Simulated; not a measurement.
The input, for the program:

```yaml
crystal:
  periodic: [false, false, false]
  atoms:
    - {symbol: B, position_ang: [0.000000, 0.000000, 1.010739]}
    - {symbol: B, position_ang: [0.000000, 0.000000, -1.360543]}
    - {symbol: H, position_ang: [0.000000, 1.567611, 1.875969]}
    - {symbol: H, position_ang: [0.000000, -1.567611, 1.875969]}
basis:
  gaussian: {orbitals: cc-pVDZ}
magnetization: {spin_polarized: false, initial_magnetization: 2}
correlation: {method: bccd_t, electrons: outside_noble_gas}
```

```sh
$ dft run in.yaml --threads 1 --pin off --events-out ev --progress --plain --max-ram 2393MiB
```

Output:

```
357 factors; integrals over basis functions are off by at most 1.5e-3 eV
mean field evaluation 1: about -1362.8038 eV, gradient 9.0e0 eV
mean field evaluation 2: about -1362.8041 eV, gradient 9.0e0 eV
mean field evaluation 4: about -1364.2664 eV, gradient 2.4e0 eV
mean field evaluation 8: about -1364.6320 eV, gradient 4.5e-1 eV
mean field evaluation 16: about -1364.6530 eV, gradient 3.6e-6 eV
mean field evaluation 32: about -1364.6518 eV, gradient 9.1e-2 eV
mean field evaluation 64: about -1364.6530 eV, gradient 2.5e-6 eV
mean field evaluation 96: about -1364.6351 eV, gradient 2.2e-1 eV
mean field evaluation 128: about -1364.6530 eV, gradient 9.7e-6 eV
mean field evaluation 160: about -1361.0757 eV, gradient 2.4e0 eV
...
cycle   6  -5.09657273 eV  change   -4.3e-4 eV  update   1.7e-3
cycle   7  -5.09671459 eV  change   -1.4e-4 eV  update   1.0e-3
cycle   8  -5.09605395 eV  change    6.6e-4 eV  update   6.6e-4
cycle   9  -5.09584498 eV  change    2.1e-4 eV  update   3.2e-4
cycle  10  -5.09572494 eV  change    1.2e-4 eV  update   1.6e-4
cycle  11  -5.09571362 eV  change    1.1e-5 eV  update   7.9e-5
cycle  12  -5.09572840 eV  change   -1.5e-5 eV  update   3.9e-5
cycle  13  -5.09573190 eV  change   -3.5e-6 eV  update   1.8e-5
cycle  14  -5.09572588 eV  change    6.0e-6 eV  update   7.7e-6
cycle  15  -5.09572405 eV  change    1.8e-6 eV  update   3.5e-6
perturbative correction -0.26568190 eV, -0.0097636296 hartree
Total energy: -1370.01438560 eV, -50.3471000416 hartree
```

Ran on 1 thread of Arm Neoverse V1, shared host: 4.6 s wall, 0.14 GiB peak host memory.
